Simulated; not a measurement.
# AlFH2: the cost of one run

Computed with an electronic-structure code, Gaussian basis. Level: PBE0-D4/def2-TZVP structures, single points in def2-TZVPP, no counterpoise correction.

Levels: SPW92, PBE-D4, BLYP-D4, r2SCAN-D4, B97M-V, PBE0-D4, B3LYP-D4, r2SCAN0-D4, BHLYP-D4, CAM-B3LYP-D4, wB97X-V, wB97M-V, B2PLYP, PBE-QIDH, RPA on PBE, Hartree-Fock, MP2, CCSD, CCSD(T).

Correlated methods freeze the cores. B3LYP uses VWN-RPA correlation. B2PLYP carries no dispersion term here.

### 1 Starting geometry

The complex: 7 atoms, charge 0, spin multiplicity 1.

Atoms are counted from 1 here; the program's logs count them from 0.

Bond lengths: Al1–S2 2.542 Å, Al1–H3 1.586 Å, Al1–H4 1.586 Å, Al1–F6 1.672 Å, S2–H5 1.345 Å, S2–H7 1.345 Å. Angles: S2–Al1–H3 98.1°, S2–Al1–H4 98.1°, S2–Al1–F6 95.2°, H3–Al1–H4 123.3°, H3–Al1–F6 116.0°, H4–Al1–F6 116.0°, Al1–S2–H5 94.2°, Al1–S2–H7 94.2°, H5–S2–H7 92.6°.

Geometry (Å):

```
Al   -0.25933   -1.02197    0.20070
S    -0.34403    1.45202   -0.37546
H    -0.79502   -1.59165   -1.17948
H    -1.13653   -0.97376    1.52155
H     0.68806    1.38768   -1.23517
F     1.39725   -1.07028    0.42122
H     0.44969    1.81796    0.64654
```

Its parts: AlH₂F holds atoms 1, 3, 4, 6; H₂S holds atoms 2, 5, 7. Each part counts its atoms afresh in its own runs.

### 2 Relaxing AlH₂F alone

relax-a/in.yaml reads:

```yaml
crystal:
  periodic: [false, false, false]
  atoms:
    - {symbol: Al, position_ang: [-0.259333, -1.021973, 0.200700]}
    - {symbol: H, position_ang: [-0.795017, -1.591648, -1.179481]}
    - {symbol: H, position_ang: [-1.136525, -0.973761, 1.521555]}
    - {symbol: F, position_ang: [1.397252, -1.070279, 0.421216]}
basis:
  gaussian: {orbitals: def2-TZVP}
hamiltonian: {xc: pbe0, dispersion: d4}
relax: {f_tol: 0.005, max_steps: 200}
```

Launch:

```
dft run in.yaml --threads 2 --pin off --events-out ev --progress --plain --max-ram 4352MiB
```

**Question.** How long does this run take on 2 threads of Arm Neoverse V1, shared host?

About 3.6 s.
